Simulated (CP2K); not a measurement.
# CH2ClN (SMILES [H]/N=C/Cl) at PM3

What is the energy change on altering one bond length of CH2ClN at PM3? 

The results are computed with CP2K 2026.2.

5 further runs of the same task are left out: 1 that didn't finish, 4 set aside as unsound or not needed.

### 1 The molecule

The species is CH2ClN (5 atoms), meant as a singlet with charge 0. SMILES: `[H]/N=C/Cl`. The coordinates come from a PBE0-D4/def2-TZVP relaxation.

Bond lengths: N1–C2 1.247 Å, C2–Cl3 1.729 Å, N1–H4 1.019 Å, C2–H5 1.091 Å. Angles: N1–C2–Cl3 121.0°, N1–C2–H5 128.0°, Cl3–C2–H5 111.0°, C2–N1–H4 110.5°.

### 2 The energy at PM3

Contents of gas.inp:

```
&GLOBAL
    PROJECT gas
    RUN_TYPE ENERGY
    PRINT_LEVEL MEDIUM
&END
&FORCE_EVAL
    METHOD QS
    &DFT
        # Quickstep
        &QS
            METHOD PM3
            EPS_DEFAULT 1.0E-10
            &SE
                &COULOMB
                    CUTOFF [angstrom] 50
                    RC_RANGE [angstrom] 0
                &END
                &EXCHANGE
                    CUTOFF [angstrom] 50
                    RC_RANGE [angstrom] 0
                &END
            &END
        &END
        # cluster boundary conditions
        &POISSON
            PERIODIC NONE
            POISSON_SOLVER ANALYTIC
        &END
        # SCF settings
        &SCF
            SCF_GUESS ATOMIC
            EPS_SCF 1.0E-07
            MAX_SCF 100
            &DIAGONALIZATION
                ALGORITHM STANDARD
            &END
            &MIXING
                METHOD DIRECT_P_MIXING
                ALPHA 0.4
            &END
        &END
        # extra output
        &PRINT
            &MOMENTS
                PERIODIC F
                REFERENCE COM
                MAX_MOMENT 1
            &END
            &MO ON
                ENERGIES T
                OCCUPATION_NUMBERS T
                NDIGITS 6
                &EACH
                    QS_SCF 0
                &END
                ADD_LAST NUMERIC
            &END
            &HIRSHFELD OFF
            &END
        &END
    &END
    &SUBSYS
        &CELL
            ABC 10.9 9.8 9.8
            PERIODIC NONE
        &END
        &COORD
            N      4.638950     4.090450     4.522900
            C      5.634650     4.745050     4.891700
            Cl     6.906850     3.998550     5.794100
            H      3.993150     4.685250     4.005900
            H      5.845050     5.801450     4.719500
        &END
    &END
&END
```

Launch:

```sh
$ OMP_NUM_THREADS=1 cp2k.psmp gas.inp > gas.out
```

Log:

```text
CP2K| version string:                                       CP2K version 2026.2
[...]
 GLOBAL| Method name                                                        CP2K
[...]
 GLOBAL| Run type                                                         ENERGY
[...]
                             - Atoms:                                          5
[...]
                             - Spherical basis functions:                     14
[...]
 Number of electrons:                                                         18
[...]
     1 P_Mix/Diag. 0.40E+00    0.0     0.73866357       -19.3820131183 -1.94E+01
[...]
    25 DIIS/Diag.  0.25E-07    0.0     0.00000003       -23.0631350866 -7.11E-15
  *** SCF run converged in    25 steps ***
  Core-core repulsion energy [eV]:                            780.77298511727554
  Core Hamiltonian energy [eV]:                              -955.28501788288224
  Two-electron integral energy [eV]:                         -906.13557802243974
  Electronic energy [eV]:                                   -1408.35280689410206
  Total energy [eV]:                                         -627.57982177682652
  Atomic reference energy [eV]:                               628.27175511959535
  Heat of formation [kcal/mol]:                                15.95636321162577
[...]
 SE_DIPOLE| Moment [Debye]          0.36472693      -2.14829383       0.78575079
 SE_DIPOLE| Derivative [a.u.]       0.00000000       0.00000000       0.00000000
 ENERGY| Total FORCE_EVAL ( QS ) energy [hartree]            -23.063135086590528
[...]
```

Wall time 0.22 s (1 thread of Arm Neoverse V2, shared host).

### 3 The distorted shape at the same level

Contents of run.inp:

```
&GLOBAL
  PROJECT run
  RUN_TYPE ENERGY
  PRINT_LEVEL MEDIUM
&END GLOBAL
&FORCE_EVAL
  METHOD QUICKSTEP
  &DFT
    ! Quickstep
    &QS
      METHOD PM3
      EPS_DEFAULT 1.0E-10
      &SE
        &COULOMB
          CUTOFF [angstrom] 50
          RC_RANGE [angstrom] 0
        &END COULOMB
        &EXCHANGE
          CUTOFF [angstrom] 50
          RC_RANGE [angstrom] 0
        &END EXCHANGE
      &END SE
    &END QS
    &POISSON
      PERIODIC NONE
      POISSON_SOLVER ANALYTIC
    &END POISSON
    ! self-consistent field
    &SCF
      SCF_GUESS ATOMIC
      EPS_SCF 1.0E-07
      MAX_SCF 100
      &DIAGONALIZATION
        ALGORITHM STANDARD
      &END DIAGONALIZATION
      &MIXING
        METHOD DIRECT_P_MIXING
        ALPHA 0.4
      &END MIXING
    &END SCF
    ! extra output
    &PRINT
      &MOMENTS
        PERIODIC F
        REFERENCE COM
        MAX_MOMENT 1
      &END MOMENTS
      &MO ON
        ENERGIES T
        OCCUPATION_NUMBERS T
        NDIGITS 6
        &EACH
          QS_SCF 0
        &END EACH
        ADD_LAST NUMERIC
      &END MO
      &HIRSHFELD OFF
      &END HIRSHFELD
    &END PRINT
  &END DFT
  &SUBSYS
    &CELL
      ABC 10.9 9.9 9.8
      PERIODIC NONE
    &END CELL
    &COORD
      N      4.638950     4.087634     4.522900
      C      5.634650     4.742234     4.891700
      Cl     6.906850     3.995734     5.794100
      H      3.993150     4.682434     4.005900
      H      5.866088     5.904266     4.702281
    &END COORD
  &END SUBSYS
&END FORCE_EVAL
```

Launch:

```sh
$ OMP_NUM_THREADS=1 cp2k.psmp run.inp > run.out
```

Log:

```text
CP2K| version string:                                       CP2K version 2026.2
[...]
 GLOBAL| Method name                                                        CP2K
[...]
 GLOBAL| Run type                                                         ENERGY
[...]
                             - Atoms:                                          5
[...]
                             - Spherical basis functions:                     14
[...]
 Number of electrons:                                                         18
[...]
     1 P_Mix/Diag. 0.40E+00    0.0     0.73888148       -19.4175480617 -1.94E+01
[...]
    25 DIIS/Diag.  0.25E-07    0.0     0.00000003       -23.0589274578 -2.49E-14
  *** SCF run converged in    25 steps ***
  Core-core repulsion energy [eV]:                            775.72445123615989
  Core Hamiltonian energy [eV]:                              -954.73912969165667
  Two-electron integral energy [eV]:                         -896.90129583868782
  Electronic energy [eV]:                                   -1403.18977761100064
  Total energy [eV]:                                         -627.46532637484063
  Atomic reference energy [eV]:                               628.27175511959535
  Heat of formation [kcal/mol]:                                18.59669011484743
[...]
 SE_DIPOLE| Moment [Debye]          0.34802394      -2.19517692       0.78934743
 SE_DIPOLE| Derivative [a.u.]       0.00000000       0.00000000       0.00000000
 ENERGY| Total FORCE_EVAL ( QS ) energy [hartree]            -23.058927457805844
[...]
```

Run time: 0.22 s. Hardware: 1 thread of Arm Neoverse V2, shared host.

### 4 Results

At PM3:

| quantity | value |
| --- | --- |
| first shape: total energy | -23.06314 Eh |
| first shape: dipole moment | 2.32 D |
| first shape: HOMO energy | -10.46 eV |
| first shape: heat of formation | 16.0 kcal/mol |
| distorted shape: total energy | -23.05893 Eh |
| distorted shape: dipole moment | 2.36 D |
| distorted shape: HOMO energy | -10.40 eV |
| distorted shape: heat of formation | 18.6 kcal/mol |
| energy change with the C2–H5 bond stretched from 1.091 to 1.200 Å | 0.114 eV |

With the C2–H5 bond stretched from 1.091 to 1.200 Å the energy rises by 0.11 eV (11.0 kJ/mol). The first shape isn't relaxed at this level, so the change isn't measured from a minimum.
